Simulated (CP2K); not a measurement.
# PM6 run of C2H7B (BH2Et)

What is the energy difference between two shapes of C2H7B (BH2Et) at PM6? 

The calculation is run with CP2K 2026.2.

3 further runs of the same task are left out: 1 that didn't finish, 2 set aside as unsound or not needed.

### 1 The structure to begin with

The species is C2H7B (10 atoms), meant as a singlet with charge 0. SMILES: `[H]B([H])CC`. Geometry: relaxed at GFN2-xTB.

Bond lengths: B1–C4 1.575 Å, C4–C5 1.541 Å, B1–H2 1.170 Å, B1–H3 1.169 Å, C4–H6 1.092 Å, C4–H7 1.092 Å, C5–H8 1.088 Å, C5–H9 1.088 Å, C5–H10 1.088 Å. Some angles: B1–C4–C5 108.1°, B1–C4–H6 113.2°, B1–C4–H7 112.6°, C5–C4–H6 107.7°, C5–C4–H7 107.5°, H2–B1–C4 120.0°, H3–B1–C4 120.5°, C4–C5–H8 110.4°, C4–C5–H9 110.6°, C4–C5–H10 110.6°.

### 2 Energy and forces at PM6

Input file qs.inp:

```
&global
  project_name qs
  run_type ENERGY_FORCE
  print_level MEDIUM
&end

&force_eval
  method Quickstep
  &dft
    # Quickstep
    &qs
      method PM6
      eps_default 1.0E-10
      &se
        &coulomb
          cutoff [angstrom] 50
          rc_range [angstrom] 0
        &end
        &exchange
          cutoff [angstrom] 50
          rc_range [angstrom] 0
        &end
      &end
    &end
    &poisson
      periodic NONE
      poisson_solver ANALYTIC
    &end
    &scf
      scf_guess ATOMIC
      eps_scf 1.0E-07
      max_scf 50
      &ot
        minimizer DIIS
        preconditioner FULL_SINGLE_INVERSE
      &end
      &outer_scf
        eps_scf 1.0E-07
        max_scf 10
      &end
    &end
    # extra output
    &print
      &moments
        periodic F
        reference COM
        max_moment 1
      &end
      &mo_cubes
        nlumo 3
        nhomo -1
        write_cube F
      &end
      &hirshfeld OFF
      &end
    &end
  &end
  # atoms, cell and kinds
  &subsys
    &cell
      abc 11 11.8 10.6
      periodic NONE
    &end
    &coord
      B      0.618890     1.165580     0.551600
      H      1.788030     1.159240     0.515370
      H      0.047570     2.183780     0.484540
      C     -0.174350    -0.193390     0.610760
      C     -0.334140    -0.718690    -0.829460
      H     -1.172780    -0.090260     1.039920
      H      0.349070    -0.960890     1.184490
      H     -0.877930    -1.661160    -0.831080
      H     -0.883130    -0.003590    -1.438210
      H      0.638770    -0.880620    -1.287920
    &end
    &topology
      &center_coordinates
      &end
    &end
  &end
  # extra output
  &print
    &forces ON
    &end
  &end
&end
```

Started as:

```sh
$ OMP_NUM_THREADS=1 cp2k.psmp qs.inp > qs.out
```

What it wrote:

```text
CP2K| version string:                                       CP2K version 2026.2
[...]
 GLOBAL| Method name                                                        CP2K
[...]
 GLOBAL| Run type                                                   ENERGY_FORCE
[...]
                             - Atoms:                                         10
[...]
                             - Spherical basis functions:                     19
[...]
 Number of electrons:                                                         18
[...]
     1 OT DIIS     0.80E-01    0.0     0.31276396       -10.5459363950 -1.05E+01
[...]
     9 OT DIIS     0.80E-01    0.0     0.00000008       -14.5108426388 -1.33E-12
  *** SCF run converged in     9 steps ***
  Core-core repulsion energy [eV]:                            922.52062275689082
  Core Hamiltonian energy [eV]:                              -606.26603159612171
  Two-electron integral energy [eV]:                        -1422.22940057346568
  Electronic energy [eV]:                                   -1317.38073188285443
  Total energy [eV]:                                         -394.86010912596385
  Atomic reference energy [eV]:                               395.18953551224098
  Heat of formation [kcal/mol]:                                 7.59675353972350
[...]
 SE_DIPOLE| Moment [Debye]          0.18026193       0.38222151       0.19790159
 SE_DIPOLE| Derivative [a.u.]       0.00000000       0.00000000       0.00000000
 *** WARNING in qs_scf_post_se.F:140 :: Printing of MO cube files not ***
 *** implemented for Semi-Empirical method.                           ***
 ENERGY| Total FORCE_EVAL ( QS ) energy [hartree]            -14.510842638781554
 FORCES| Atomic forces [hartree/bohr]
 FORCES|   Atom     x               y               z               |f|
 FORCES|      1 -4.39335626E-03 -8.47442533E-03 -4.09170037E-03   1.03855417E-02
 FORCES|      2  7.60491769E-03 -1.97477905E-03  8.82078230E-04   7.90649021E-03
 FORCES|      3 -5.63928770E-03  5.59375794E-03  7.62733044E-04   7.97956486E-03
 FORCES|      4 -2.67606945E-03 -6.23450481E-03 -1.10009431E-02   1.29248267E-02
 FORCES|      5  5.26260132E-03  1.13503430E-02  9.98807317E-03   1.60089620E-02
 FORCES|      6 -2.96104377E-03  3.77825098E-03  5.45122678E-03   7.26352766E-03
 FORCES|      7  4.01100483E-03 -2.53929376E-04  6.47322393E-03   7.61940076E-03
 FORCES|      8 -1.74300451E-03 -3.21030922E-03 -7.99060780E-04   3.73933792E-03
 FORCES|      9 -2.90472055E-03  1.51819964E-03 -4.13926190E-03   5.27975575E-03
 FORCES|     10  3.43895840E-03 -2.09260374E-03 -3.52636903E-03   5.35170103E-03
 FORCES| Sum    -3.60822483E-16 -4.16333634E-17 -4.78783679E-16
 FORCES| Total atomic force                                       6.00965900E-16
[...]
```

Wall time 0.5 s (1 thread of Arm Neoverse V2, shared host).

### 3 The distorted shape

Input file mol.inp:

```
&GLOBAL
  PROJECT_NAME mol
  RUN_TYPE ENERGY_FORCE
  PRINT_LEVEL MEDIUM
&END GLOBAL

&FORCE_EVAL
  METHOD QUICKSTEP
  &DFT
    CHARGE 0
    MULTIPLICITY 1
    &QS
      METHOD PM6
      EPS_DEFAULT 1.0E-10
      &SE
        &COULOMB
          CUTOFF [angstrom] 50
          RC_RANGE [angstrom] 0
        &END COULOMB
        &EXCHANGE
          CUTOFF [angstrom] 50
          RC_RANGE [angstrom] 0
        &END EXCHANGE
      &END SE
    &END QS
    &POISSON
      PERIODIC NONE
      POISSON_SOLVER ANALYTIC
    &END POISSON
    &SCF
      SCF_GUESS ATOMIC
      EPS_SCF 1.0E-07
      MAX_SCF 50
      &OT ON
        MINIMIZER DIIS
        PRECONDITIONER FULL_SINGLE_INVERSE
      &END OT
      &OUTER_SCF
        EPS_SCF 1.0E-07
        MAX_SCF 10
      &END OUTER_SCF
    &END SCF
    &PRINT
      &MOMENTS
        PERIODIC F
        REFERENCE COM
        MAX_MOMENT 1
      &END MOMENTS
      &MO_CUBES
        NLUMO 3
        NHOMO -1
        WRITE_CUBE F
      &END MO_CUBES
      &HIRSHFELD OFF
      &END HIRSHFELD
    &END PRINT
  &END DFT
  &SUBSYS
    &CELL
      ABC [angstrom] 11 11.8 10.6
      PERIODIC NONE
    &END CELL
    &COORD
      B      0.635562     1.142807     0.555776
      H      1.808854     1.180230     0.554035
      H      0.057078     2.171324     0.497065
      C     -0.193186    -0.200621     0.601020
      C     -0.357859    -0.722034    -0.815635
      H     -1.159416    -0.099420     1.052206
      H      0.334014    -0.896427     1.151205
      H     -0.898968    -1.677136    -0.861243
      H     -0.870150     0.003267    -1.438728
      H      0.646347    -0.886775    -1.292510
    &END COORD
    &TOPOLOGY
      &CENTER_COORDINATES
      &END CENTER_COORDINATES
    &END TOPOLOGY
  &END SUBSYS
  &PRINT
    &FORCES ON
    &END FORCES
  &END PRINT
&END FORCE_EVAL
```

Started as:

```sh
$ OMP_NUM_THREADS=1 cp2k.psmp -i mol.inp -o mol.out
```

What it wrote:

```text
CP2K| version string:                                       CP2K version 2026.2
[...]
 GLOBAL| Method name                                                        CP2K
[...]
 GLOBAL| Run type                                                   ENERGY_FORCE
[...]
                             - Atoms:                                         10
[...]
                             - Spherical basis functions:                     19
[...]
 Number of electrons:                                                         18
[...]
     1 OT DIIS     0.80E-01    0.0     0.31386159       -10.5302269361 -1.05E+01
[...]
    12 OT DIIS     0.80E-01    0.0     0.00000007       -14.5072861121 -6.93E-13
  *** SCF run converged in    12 steps ***
  Core-core repulsion energy [eV]:                            925.51881846142760
  Core Hamiltonian energy [eV]:                              -606.61428621307152
  Two-electron integral energy [eV]:                        -1427.33572672267383
  Electronic energy [eV]:                                   -1320.28214957440832
  Total energy [eV]:                                         -394.76333111298078
  Atomic reference energy [eV]:                               395.18953551224098
  Heat of formation [kcal/mol]:                                 9.82850771401667
[...]
 SE_DIPOLE| Moment [Debye]          0.05611331       0.36153225       0.25344542
 SE_DIPOLE| Derivative [a.u.]       0.00000000       0.00000000       0.00000000
 *** WARNING in qs_scf_post_se.F:140 :: Printing of MO cube files not ***
 *** implemented for Semi-Empirical method.                           ***
 ENERGY| Total FORCE_EVAL ( QS ) energy [hartree]            -14.507286112090522
 FORCES| Atomic forces [hartree/bohr]
 FORCES|   Atom     x               y               z               |f|
 FORCES|      1 -9.26456823E-03  4.57777415E-03 -4.09708336E-03   1.11163993E-02
 FORCES|      2  4.49765836E-03 -5.57541062E-03  3.97203707E-04   7.17439231E-03
 FORCES|      3 -2.40160813E-03  4.87237363E-04  4.85249439E-04   2.49811707E-03
 FORCES|      4 -1.11180186E-03  1.36612910E-02 -1.95200602E-02   2.38516189E-02
 FORCES|      5  1.76376858E-02  1.83432200E-03 -1.16312896E-02   2.12070647E-02
 FORCES|      6 -1.40484855E-02  6.69417890E-03  8.80765801E-03   1.78814657E-02
 FORCES|      7  1.97414105E-02 -2.56070672E-02  2.48798915E-02   4.07977227E-02
 FORCES|      8  5.64958373E-04  2.61948550E-03  1.61735538E-03   3.12997135E-03
 FORCES|      9 -5.38119156E-03  1.93119176E-03 -4.88578820E-03   7.52048207E-03
 FORCES|     10 -1.02340578E-02 -6.23002815E-04  3.94686324E-03   1.09864371E-02
 FORCES| Sum     2.56739074E-16 -1.38777878E-16  1.80411242E-16
 FORCES| Total atomic force                                       3.43107079E-16
[...]
```

It took 0.52 s on 1 thread of Arm Neoverse V2, shared host.

### 4 What came out

At PM6:

| quantity | value |
| --- | --- |
| first shape: total energy | -14.51084 Eh |
| first shape: dipole moment | 0.47 D |
| first shape: heat of formation at this unrelaxed shape | 7.6 kcal/mol |
| first shape: largest force on an atom | 0.823 eV/Å |
| distorted shape: total energy | -14.50729 Eh |
| distorted shape: dipole moment | 0.45 D |
| distorted shape: heat of formation at this unrelaxed shape | 9.8 kcal/mol |
| distorted shape: largest force on an atom | 2.098 eV/Å |
| energy change with the atoms displaced | 0.097 eV |

What this shows: With the atoms displaced the energy rises by 0.10 eV (9.3 kJ/mol). The first shape isn't relaxed at this level, so the change isn't measured from a minimum. The largest force (first shape) is 0.82 eV/Å: the shape isn't a stationary point for this species at this level.
